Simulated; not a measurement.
Input (BHLYP/def2-TZVPD):

Input:
```yaml
crystal:
  periodic: [false, false, false]
  atoms:
    - {symbol: B, position_ang: [-0.03580429, 0.45746409, -0.00863950]}
    - {symbol: F, position_ang: [1.14355334, -0.12987564, 0.01306481]}
    - {symbol: F, position_ang: [-1.10939606, -0.30654481, -0.00482273]}
    - {symbol: H, position_ang: [-0.12839400, 1.64046361, -0.03098121]}
basis:
  gaussian:
    orbitals: def2-TZVPD
hamiltonian:
  xc: {name: BHLYP}
output: {forces: true}
```

Output:

```
Functional definition: BHLYP
integrals: 0.03 GiB planned
696 factors; their error is unknown
mean field: 0.37 GiB planned
mean field evaluation 1: about -6128.1373 eV, gradient 3.6e1 eV
mean field evaluation 2: about -6127.8431 eV, gradient 4.1e1 eV
mean field evaluation 4: about -6129.8797 eV, gradient 3.0e-1 eV
mean field evaluation 8: about -6129.9152 eV, gradient 1.8e-3 eV
mean field -6129.91523894 eV, -225.2702300254 hartree, gradient 1.4e-5 eV, S^2 0.000000; 0 other end points of the search recorded, 0 dependent functions left out
the calculation of the forces begins
reference -6129.91538886 eV, -225.2702355348 hartree; 12, 12 occupied and 114, 114 virtual orbitals, 696 factors
Total energy: -6129.91538886 eV, -225.2702355348 hartree
Atom 0 at    -0.035804     0.457464    -0.008639 Å, force     0.030294    -0.387059     0.007310 eV/Å
Atom 1 at     1.143553    -0.129876     0.013065 Å, force    -0.603113     0.252844    -0.010237 eV/Å
Atom 2 at    -1.109396    -0.306545    -0.004823 Å, force     0.556418     0.343770    -0.001031 eV/Å
Atom 3 at    -0.128394     1.640464    -0.030981 Å, force     0.016401    -0.209555     0.003958 eV/Å
Dipole moment:    -0.017119     0.218732    -0.004131 e Å
```
